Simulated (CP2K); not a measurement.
# BOF (fluoro(oxo)borane) at PM6

Aim: the vertical singlet–triplet gap of BOF (fluoro(oxo)borane) at PM6, from 2 runs. 

The results are computed with CP2K 2026.2.

4 further runs of the same task are left out: 2 that didn't finish, 2 set aside as unsound or not needed.

### 1 The structure to begin with

The species is BOF (3 atoms), meant as a singlet with charge 0. As SMILES, `O=BF`. Geometry: relaxed at PBE0-D4/def2-TZVP.

Bond lengths: O1–B2 1.206 Å, B2–F3 1.282 Å. Angles: O1–B2–F3 180.0°.

### 2 A single-point energy at PM6

molecule.xyz

```xyz
3

O      0.983100    -0.565100     0.479900
B      0.020300    -0.011600     0.009900
F     -1.003400     0.576800    -0.489800
```

job.inp

```
&FORCE_EVAL
    METHOD QUICKSTEP
    &DFT
        # Quickstep
        &QS
            METHOD PM6
            EPS_DEFAULT 1.0E-10
            &SE
                &COULOMB
                    CUTOFF [angstrom] 50
                    RC_RANGE [angstrom] 0
                &END COULOMB
                &EXCHANGE
                    CUTOFF [angstrom] 50
                    RC_RANGE [angstrom] 0
                &END EXCHANGE
            &END SE
        &END QS
        &POISSON
            PERIODIC NONE
            POISSON_SOLVER ANALYTIC
        &END POISSON
        &SCF
            SCF_GUESS ATOMIC
            EPS_SCF 1.0E-07
            MAX_SCF 30
            &OT
                MINIMIZER DIIS
                PRECONDITIONER FULL_ALL
            &END OT
            &OUTER_SCF
                EPS_SCF 1.0E-07
                MAX_SCF 8
            &END OUTER_SCF
        &END SCF
        # extra output
        &PRINT
            &MOMENTS
                PERIODIC F
                REFERENCE COM
                MAX_MOMENT 1
            &END MOMENTS
            &MO_CUBES
                NLUMO 3
                NHOMO -1
                WRITE_CUBE F
            &END MO_CUBES
            &HIRSHFELD OFF
            &END HIRSHFELD
        &END PRINT
    &END DFT
    &SUBSYS
        # box in angstrom
        &CELL
            ABC 18 17.1 17
            PERIODIC NONE
        &END CELL
        &TOPOLOGY
            COORD_FILE_NAME molecule.xyz
            COORD_FILE_FORMAT XYZ
            &CENTER_COORDINATES
            &END CENTER_COORDINATES
        &END TOPOLOGY
    &END SUBSYS
&END FORCE_EVAL
&GLOBAL
    PROJECT_NAME job
    RUN_TYPE ENERGY
    PRINT_LEVEL MEDIUM
&END GLOBAL
```

The run is started by

```bash
$ OMP_NUM_THREADS=1 cp2k.psmp -i job.inp > job.out 2>&1
```

The log of the run:

```text
CP2K| version string:                                       CP2K version 2026.2
[...]
 GLOBAL| Method name                                                        CP2K
[...]
 GLOBAL| Run type                                                         ENERGY
[...]
                             - Atoms:                                          3
[...]
                             - Spherical basis functions:                     12
[...]
 Number of electrons:                                                         16
[...]
     1 OT DIIS     0.15E+00    0.0     0.42200416       -28.4226891067 -2.84E+01
[...]
    23 OT DIIS     0.15E+00    0.0     0.00000010       -30.1453059435 -4.12E-13
  *** SCF run converged in    23 steps ***
  Core-core repulsion energy [eV]:                            528.08828173954407
  Core Hamiltonian energy [eV]:                             -1378.24791849839971
  Two-electron integral energy [eV]:                           59.72829051410255
  Electronic energy [eV]:                                   -1348.38377324134831
  Total energy [eV]:                                         -820.29549150180435
  Atomic reference energy [eV]:                               814.10786482300387
  Heat of formation [kcal/mol]:                              -142.69007229772095
[...]
 SE_DIPOLE| Moment [Debye]          1.42844153      -0.82132544       0.69734286
 SE_DIPOLE| Derivative [a.u.]       0.00000000       0.00000000       0.00000000
 *** WARNING in qs_scf_post_se.F:140 :: Printing of MO cube files not ***
 *** implemented for Semi-Empirical method.                           ***
 ENERGY| Total FORCE_EVAL ( QS ) energy [hartree]            -30.145305943496247
[...]
```

Wall time 0.42 s (1 thread of Arm Neoverse V1, shared host).

### 3 The triplet at the same level

molecule.xyz is that of step 2.

calc.inp

```
&GLOBAL
 PROJECT calc
 RUN_TYPE ENERGY
 PRINT_LEVEL MEDIUM
&END GLOBAL

&FORCE_EVAL
 METHOD Quickstep
 &DFT
  MULTIPLICITY 3
  SPIN_POLARIZED T
  &QS
   METHOD PM6
   EPS_DEFAULT 1.0E-10
   &SE
    &COULOMB
     CUTOFF [angstrom] 50
     RC_RANGE [angstrom] 0
    &END COULOMB
    &EXCHANGE
     CUTOFF [angstrom] 50
     RC_RANGE [angstrom] 0
    &END EXCHANGE
   &END SE
  &END QS
  &POISSON
   PERIODIC NONE
   POISSON_SOLVER ANALYTIC
  &END POISSON
  &SCF
   SCF_GUESS ATOMIC
   EPS_SCF 1.0E-07
   MAX_SCF 30
   &OT
    MINIMIZER DIIS
    PRECONDITIONER FULL_ALL
   &END OT
   &OUTER_SCF
    EPS_SCF 1.0E-07
    MAX_SCF 8
   &END OUTER_SCF
  &END SCF
  &PRINT
   &MOMENTS
    PERIODIC F
    REFERENCE COM
    MAX_MOMENT 1
   &END MOMENTS
   &MO_CUBES
    NLUMO 3
    NHOMO -1
    WRITE_CUBE F
   &END MO_CUBES
   &HIRSHFELD OFF
   &END HIRSHFELD
  &END PRINT
 &END DFT
 &SUBSYS
  &CELL
   ABC 18 17.1 17
   PERIODIC NONE
  &END CELL
  &TOPOLOGY
   COORD_FILE_NAME molecule.xyz
   COORD_FILE_FORMAT XYZ
   &CENTER_COORDINATES
   &END CENTER_COORDINATES
  &END TOPOLOGY
 &END SUBSYS
&END FORCE_EVAL
```

The run is started by

```bash
$ OMP_NUM_THREADS=1 cp2k.psmp -i calc.inp -o calc.out
```

The log of the run:

```text
CP2K| version string:                                       CP2K version 2026.2
[...]
 GLOBAL| Method name                                                        CP2K
[...]
 GLOBAL| Run type                                                         ENERGY
[...]
                             - Atoms:                                          3
[...]
                             - Spherical basis functions:                     12
[...]
 Number of electrons:                                                          9
[...]
     1 OT DIIS     0.15E+00    0.0     0.17128023       -28.5404316499 -2.85E+01
[...]
     8 OT DIIS     0.15E+00    0.0     0.00000009       -29.9286056589 -1.03E-12
  *** SCF run converged in     8 steps ***
  Core-core repulsion energy [eV]:                            528.08828173954407
  Core Hamiltonian energy [eV]:                             -1359.96144250029397
  Two-electron integral energy [eV]:                           34.94876777236605
  Electronic energy [eV]:                                   -1342.48705861411099
  Total energy [eV]:                                         -814.39877687456681
  Atomic reference energy [eV]:                               814.10786482300387
  Heat of formation [kcal/mol]:                                -6.70859181146316
[...]
 SE_DIPOLE| Moment [Debye]         -0.63981978       0.36816351      -0.31244171
 SE_DIPOLE| Derivative [a.u.]       0.00000000       0.00000000       0.00000000
 *** WARNING in qs_scf_post_se.F:140 :: Printing of MO cube files not ***
 *** implemented for Semi-Empirical method.                           ***
 ENERGY| Total FORCE_EVAL ( QS ) energy [hartree]            -29.928605658853545
[...]
```

Wall time 0.76 s (1 thread of Arm Neoverse V1, shared host).

### 4 Summary of results

At PM6:

| quantity | value |
| --- | --- |
| singlet: total energy | -30.14531 Eh |
| singlet: dipole moment | 1.79 D |
| singlet: heat of formation | -142.7 kcal/mol |
| triplet: total energy | -29.92861 Eh |
| triplet: dipole moment | 0.80 D |
| triplet: heat of formation | -6.7 kcal/mol |
| vertical energy of the triplet above the singlet | 5.897 eV |

In words: At this shape the triplet lies 5.90 eV (136 kcal/mol) above the singlet.
